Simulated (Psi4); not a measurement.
**HCl (hydrogen chloride) at HF/pcseg-2**

Aim: the vertical electron affinity of HCl (hydrogen chloride) at HF/pcseg-2, from 2 runs. The job is set up through a Python script.

The calculation is run with Psi4 1.11.

**1. The system as given**

The species is HCl (2 atoms), meant as a singlet with charge 0. SMILES: `Cl`. The coordinates come from a PBE0-D4/def2-TZVP relaxation.

Bond lengths: Cl1–H2 1.279 Å.

**2. The energy at HF/pcseg-2**

The input, job.py:

```python
import psi4

psi4.set_memory(1600000000)
psi4.set_num_threads(1)
psi4.core.set_output_file('output.dat', False)

geom = psi4.geometry("""
Cl     1.03179046    -0.33731611     0.53063510
H     -1.03179046     0.33731611    -0.53063510
units bohr
symmetry c1
""")

psi4.set_options({
    'basis': 'pcseg-2',
    'puream': True,
    'scf_type': 'pk',
})

E = psi4.energy('hf', molecule=geom)
print('E =', round(E, 9))
```

Run with:

```console
$ python job.py
```

output.dat (excerpt; [...] marks lines left out):

```text
[...]
  Running in c1 symmetry.
[...]
  Nuclear repulsion =    7.034776967508856
[...]
  Multiplicity = 1
[...]
  Nalpha       = 9
  Nbeta        = 9
[...]
    Number of basis functions: 48
[...]
   @RHF iter   1:  -460.07927720293742   -1.70260e-01   3.74561e-03 ADIIS/DIIS
[...]
   @RHF iter   7:  -460.10042913750505   -5.17804e-09   4.19119e-07 DIIS
[...]
    Orbital Energies [Eh]
    ---------------------
    Doubly Occupied:
       1A   -104.800150     2A    -10.562450     3A     -8.031395
       4A     -8.029323     5A     -8.029323     6A     -1.115750
       7A     -0.624702     8A     -0.476367     9A     -0.476367
[...]
  @RHF Final Energy:  -460.10042913750505
   => Energetics <=
    Nuclear Repulsion Energy =              7.0347769675088561
    One-Electron Energy =                -649.9787298784829090
    Two-Electron Energy =                 182.8435237734690872
    Total Energy =                       -460.1004291375049888
[...]
 Multipole Moments:
 ------------------------------------------------------------------------------------
     Multipole            Electronic (a.u.)      Nuclear  (a.u.)        Total (a.u.)
 ------------------------------------------------------------------------------------
 L = 1.  Multiply by 2.5417464519 to convert [e a0] to [Debye]
 Dipole X            :          0.0000000           -0.0000000            0.0000000
 Dipole Y            :         -0.0000000           -0.0000000           -0.0000000
 Dipole Z            :          0.6820097           -1.1980385           -0.5160288
 Magnitude           :                                                    0.5160288
[...]
```

Standard output:

```text
E = -460.100429138
```

Wall time 3 s (1 thread of AMD EPYC 7B13 (Zen 3), shared host); peak memory 0.22 GiB.

**3. The doublet anion**

The input, run.py:

```python
import psi4

psi4.set_memory('1600 MB')
psi4.set_num_threads(1)
psi4.core.set_output_file('run.log', False)

mol = psi4.geometry("""
-1 2
Cl     1.03179046    -0.33731611     0.53063510
H     -1.03179046     0.33731611    -0.53063510
units bohr
symmetry c1
""")

psi4.set_options(dict(basis='pcseg-2', reference='uhf', puream=True, scf_type='pk', maxiter=100))

result = psi4.energy('scf', molecule=mol)
print(f'total energy {result:.8f} hartree = {result * 27.211386:.5f} eV')
```

Run with:

```console
$ python run.py
```

run.log (excerpt; [...] marks lines left out):

```text
[...]
  Running in c1 symmetry.
[...]
  Nuclear repulsion =    7.034776967508856
[...]
  Multiplicity = 2
[...]
  Nalpha       = 10
  Nbeta        = 9
[...]
    Number of basis functions: 48
[...]
   @UHF iter   1:  -459.97013046269740   -6.11131e-02   4.63517e-03 DIIS/ADIIS
[...]
   @UHF iter   9:  -460.00576363248678   -1.39299e-08   5.92425e-07 DIIS
[...]
   @S^2 Observed:                7.516861836E-01
[...]
    Orbital Energies [Eh]
    ---------------------
    Alpha Occupied:
       1A   -104.539249     2A    -10.306311     3A     -7.775507
       4A     -7.771301     5A     -7.771301     6A     -0.877811
       7A     -0.383106     8A     -0.237208     9A     -0.237208
      10A      0.084805
    Alpha Virtual:
      11A      0.471206    12A      0.653158    13A      0.653158
      14A      0.658129    15A      0.911264    16A      0.911264
      17A      1.045748    18A      1.052431    19A      1.052431
      20A      1.224118    21A      1.459366    22A      1.459366
      23A      1.739339    24A      2.072433    25A      2.643756
[...]
  @UHF Final Energy:  -460.00576363248678
   => Energetics <=
    Nuclear Repulsion Energy =              7.0347769675088561
    One-Electron Energy =                -654.4402784654737388
    Two-Electron Energy =                 187.3997378654781301
    Total Energy =                       -460.0057636324867758
  UHF NO Occupations:
  HONO-2 :    8  A 1.9998694
  HONO-1 :    9  A 1.9993885
  HONO-0 :   10  A 1.0000000
  LUNO+0 :   11  A 0.0006115
  LUNO+1 :   12  A 0.0001306
[...]
 Multipole Moments:
 ------------------------------------------------------------------------------------
     Multipole            Electronic (a.u.)      Nuclear  (a.u.)        Total (a.u.)
 ------------------------------------------------------------------------------------
 L = 1.  Multiply by 2.5417464519 to convert [e a0] to [Debye]
 Dipole X            :         -0.0000000           -0.0000000           -0.0000000
 Dipole Y            :          0.0000000           -0.0000000            0.0000000
 Dipole Z            :          2.8430377           -1.1980385            1.6449992
 Magnitude           :                                                    1.6449992
[...]
```

The script printed:

```text
total energy -460.00576363 hartree = -12517.39440 eV
```

It took 3.3 s on 1 thread of AMD EPYC 7B13 (Zen 3), shared host; peak memory 0.22 GiB.

**4. What came out**

Level: HF/pcseg-2.

| quantity | value |
| --- | --- |
| singlet HCl: total energy | -460.10043 Eh |
| singlet HCl: dipole moment | 1.31 D |
| singlet HCl: HOMO energy | -12.96 eV |
| singlet HCl: LUMO energy | 2.82 eV |
| singlet HCl: HOMO–LUMO gap | 15.78 eV |
| doublet anion: total energy | -460.00576 Eh |
| doublet anion: HOMO energy (highest over α and β) | 2.31 eV |
| doublet anion: LUMO energy (lowest over α and β) | 9.54 eV |
| doublet anion: ⟨S²⟩ | 0.752 |
| vertical electron affinity (to the doublet anion) | -2.576 eV |

**Reading.** The anion lies 2.58 eV (59 kcal/mol) above the neutral: the electron isn't bound at this level, and such a value depends on the basis. Without diffuse functions anions come out too high. Hartree–Fock misses the correlation that binds many anions. The HOMO (doublet anion) lies at positive energy, 2.31 eV: the electron is unbound at this level or held by a compact basis; values depend on the basis.
